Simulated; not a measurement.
ZrO2 (P2₁/c, No. 14): smallest direct gap on the k points sampled by level of theory

No measured gap is used here.

rVV10 and r²SCAN-D4 are each at their own relaxed cell (rVV10 12.16, r²SCAN-D4 11.72 Å³/atom), the other levels at the measured cell (11.72 Å³/atom).

**Question.** Put these levels in order of the smallest direct gap on the k points sampled that they give for ZrO2 (P2₁/c, No. 14), smallest first: Hartree–Fock, PBE, rVV10, r²SCAN-D4, r²SCAN0.

**Answer.** rVV10 (3.62 eV), PBE (3.78 eV), r²SCAN-D4 (4.23 eV), r²SCAN0 (6.47 eV), Hartree–Fock (14.02 eV)

At these levels the smallest gap is indirect and lower: rVV10 3.55, r²SCAN0 6.39, PBE 3.71, r²SCAN-D4 4.17, Hartree–Fock 13.93 eV. Computed values are for a static lattice. Levels without +SOC have no spin–orbit coupling; where heavier elements are present it shifts gaps, mostly down, and can invert bands.  Values are at the measured cell; rVV10 at the level's own relaxed cell; r²SCAN-D4 at the level's own equilibrium cell. Cutoffs and k meshes differ between the levels. The program's density-functional and Hartree–Fock values are scalar-relativistic unless marked +SOC, with PAW data made under PBE.
